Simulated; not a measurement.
## Molecular dynamics of C$_{3}$H$_{2}$ClO, charge +1

input.yaml

```yaml
crystal:
  periodic: [false, false, false]
  atoms:
    - { symbol: O, position_ang: [0.577489, -1.800783, 1.817085] }
    - { symbol: C, position_ang: [0.218192, -0.877047, 1.164633] }
    - { symbol: C, position_ang: [-0.222081, 0.239062, 0.404986] }
    - { symbol: C, position_ang: [0.054258, 0.288592, -0.94381] }
    - { symbol: Cl, position_ang: [-0.464178, 1.634114, -1.913321] }
    - { symbol: H, position_ang: [-0.774069, 1.020531, 0.956634] }
    - { symbol: H, position_ang: [0.610389, -0.50447, -1.486208] }
total_charge: 1
basis:
  gaussian: { orbitals: STO-3G }
hamiltonian:
  xc: cam_b3lyp
md:
  timestep: 0.5
  n_steps: 500
  ensemble: nvt_nose_hoover
  temperature: 100.0
  initial_velocities: maxwell_boltzmann
  seed: 719809
  temperature_schedule:
    - { n_steps: 125, end_temperature: 100.0 }
    - { n_steps: 375, end_temperature: 200.0 }
scf:
  lower_state_search: "off"
```

Command:

```bash
$ dft run input.yaml --threads 1 --pin off --max-ram 2048MiB --backend cpu --events-out ev --progress --plain --runs-dir out
```

It starts from a relaxed structure.

Output, in part (step lines, the closing report, with atoms numbered from 0; the dipole of an ion depends on the origin):

```
md step     0: t =     0.00 fs  T =   100.0 K (target 100.0 K)  F+E_penalty+E_count = -17498.00014365 eV  E_kin = 0.064630 eV  conserved = -17497.93551365 eV  (14 SCF iters)
md step     1: t =     0.50 fs  T =    93.6 K (target 100.0 K)  F+E_penalty+E_count = -17497.99593838 eV  E_kin = 0.060487 eV  conserved = -17497.93545147 eV  (23 SCF iters)
md step     2: t =     1.00 fs  T =    76.6 K (target 100.0 K)  F+E_penalty+E_count = -17497.98467823 eV  E_kin = 0.049511 eV  conserved = -17497.93516767 eV  (23 SCF iters)
md step     3: t =     1.50 fs  T =    56.0 K (target 100.0 K)  F+E_penalty+E_count = -17497.97094516 eV  E_kin = 0.036173 eV  conserved = -17497.93477266 eV  (23 SCF iters)
md step     4: t =     2.00 fs  T =    40.9 K (target 100.0 K)  F+E_penalty+E_count = -17497.96091482 eV  E_kin = 0.026447 eV  conserved = -17497.93446949 eV  (15 SCF iters)
md step     5: t =     2.50 fs  T =    38.4 K (target 100.0 K)  F+E_penalty+E_count = -17497.95926034 eV  E_kin = 0.024830 eV  conserved = -17497.93443410 eV  (15 SCF iters)
md step     6: t =     3.00 fs  T =    49.3 K (target 100.0 K)  F+E_penalty+E_count = -17497.96652545 eV  E_kin = 0.031845 eV  conserved = -17497.93468728 eV  (15 SCF iters)
md step     7: t =     3.50 fs  T =    67.7 K (target 100.0 K)  F+E_penalty+E_count = -17497.97881701 eV  E_kin = 0.043750 eV  conserved = -17497.93507833 eV  (15 SCF iters)
[... lines left out ...]
md step   497: t =   248.50 fs  T =    72.6 K (target 199.1 K)  F+E_penalty+E_count = -17497.89909204 eV  E_kin = 0.046912 eV  conserved = -17497.93383496 eV  (23 SCF iters)
md step   498: t =   249.00 fs  T =    58.7 K (target 199.3 K)  F+E_penalty+E_count = -17497.88985966 eV  E_kin = 0.037967 eV  conserved = -17497.93367427 eV  (15 SCF iters)
md step   499: t =   249.50 fs  T =    59.1 K (target 199.6 K)  F+E_penalty+E_count = -17497.88994798 eV  E_kin = 0.038175 eV  conserved = -17497.93366979 eV  (15 SCF iters)
md step   500: t =   250.00 fs  T =    73.8 K (target 199.9 K)  F+E_penalty+E_count = -17497.89947790 eV  E_kin = 0.047686 eV  conserved = -17497.93381936 eV  (15 SCF iters)
Total energy: -17497.89955687 eV, -643.0359482128 hartree
Atom 0 at     0.626931    -1.801576     1.736434 Å, force     0.140778    -0.249052     0.305766 eV/Å
Atom 1 at     0.207336    -0.844040     1.182588 Å, force    -0.179307     0.017488    -0.197602 eV/Å
Atom 2 at    -0.276776     0.276743     0.459342 Å, force     0.089810    -0.541859     0.333870 eV/Å
Atom 3 at    -0.048633     0.274969    -0.887479 Å, force     1.359463    -1.281638    -1.836086 eV/Å
Atom 4 at    -0.425289     1.617233    -1.923878 Å, force    -0.233800     0.059566     0.094426 eV/Å
Atom 5 at    -0.800884     1.037063     1.032405 Å, force    -0.256698     0.631713     0.283422 eV/Å
Atom 6 at     0.491878    -0.594712    -1.443482 Å, force    -0.920246     1.363782     1.016203 eV/Å
Dipole moment:     0.133927    -0.569394     0.651898 e Å
```

The steps, from the saved trajectory:

| time (fs) | T (K) | potential energy less start (eV) | conserved less start (meV/atom) |
| --- | --- | --- | --- |
| 0 | 100 | 0.000 | 0.00 |
| 8 | 45 | 0.036 | 0.11 |
| 16 | 36 | 0.043 | 0.12 |
| 24 | 82 | 0.013 | 0.00 |
| 32 | 35 | 0.044 | 0.12 |
| 40 | 41 | 0.041 | 0.09 |
| 48 | 63 | 0.027 | 0.02 |
| 56 | 14 | 0.061 | 0.14 |
| 64 | 42 | 0.044 | 0.10 |
| 72 | 79 | 0.021 | 0.01 |
| 80 | 25 | 0.059 | 0.17 |
| 88 | 72 | 0.031 | 0.06 |
| 96 | 98 | 0.018 | 0.06 |
| 104 | 45 | 0.058 | 0.18 |
| 112 | 92 | 0.031 | 0.09 |
| 120 | 114 | 0.021 | 0.03 |
| 128 | 45 | 0.072 | 0.23 |
| 136 | 113 | 0.030 | 0.03 |
| 144 | 74 | 0.060 | 0.12 |
| 152 | 29 | 0.092 | 0.22 |
| 160 | 109 | 0.042 | 0.06 |
| 168 | 69 | 0.071 | 0.11 |
| 176 | 37 | 0.095 | 0.23 |
| 184 | 130 | 0.036 | 0.03 |
| 192 | 86 | 0.068 | 0.19 |
| 200 | 81 | 0.075 | 0.22 |
| 208 | 150 | 0.032 | 0.05 |
| 216 | 101 | 0.068 | 0.21 |
| 224 | 129 | 0.054 | 0.16 |
| 232 | 162 | 0.035 | 0.08 |
| 240 | 72 | 0.098 | 0.25 |
| 248 | 97 | 0.085 | 0.20 |

The run went to its last step. The conserved energy stayed within 0.3 meV per atom of its start (net change 0.24 meV per atom), so the integration is sound. The schedule's set-point averaged 167 K over the second half and the system 95 K, so it lags behind the ramp. A run of 0.25 ps of so small a system gives no equilibrium averages. Limits of this set-up: minimal basis.

The same pairs are bonded in the first frame and the last. Pairs count as bonded within 1.25 times the sum of covalent radii (0.12 Å more for H–H).

Last frame:

```xyz
7
Properties=species:S:1:pos:R:3
O 0.627 -1.802 1.736
C 0.207 -0.844 1.183
C -0.277 0.277 0.459
C -0.049 0.275 -0.887
Cl -0.425 1.617 -1.924
H -0.801 1.037 1.032
H 0.492 -0.595 -1.444
```

Time of the run: 8 min on 1 thread of Arm Neoverse V2, on a shared host, peak memory 0.083 GiB.
